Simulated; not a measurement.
Cubic phases of Cl with oxygen, each at its own equilibrium volume: Cl (simple cubic, 23.46 Å³/atom, 38³ k-points), Cl₂O (antifluorite, 18.18 Å³/atom, 31³ k-points), Cl₂O₃ (cubic X2O3 (oxygen-deficient fluorite), 13.52 Å³/atom, 21³ k-points), ClO₂ (fluorite, 11.57 Å³/atom, 36³ k-points).

Cubic X2O3: space group Pn-3m, simple cubic cell, positions in fractions of the edge: X (0.25 0.25 0.25), (0.75 0.75 0.25), (0.75 0.25 0.75), (0.25 0.75 0.75); O (0.5 0 0), (0 0.5 0), (0 0 0.5), (0.5 0.5 0), (0.5 0 0.5), (0 0.5 0.5).

Method: PBE, plane waves, PAW datasets (generated soft set 1).

Settings: cutoff 420 eV; no spin polarisation; Fermi–Dirac smearing of 0.061 eV.

Problem. Between Cl and ClO₂, which of these phases are stable against splitting into two others of the list?

Solution. Cl₂O₃.

```csv
phase,E − best mixture (meV/atom),best mixture
Cl₂O,507,Cl + Cl₂O₃
Cl₂O₃,-185,Cl + ClO₂
```

Only these cubic types compete here, and oxygen gas is not among them; real oxides often take other structures and magnetic states.

Model structures, not the usual forms at ambient conditions (metastable or hypothetical): Cl (simple cubic type), Cl2O (antifluorite type), Cl2O3 (cubic X2O3 (oxygen-deficient fluorite) type), ClO2 (fluorite type). Spin polarisation is left out, and a magnetic state may lie lower for Cl2O.
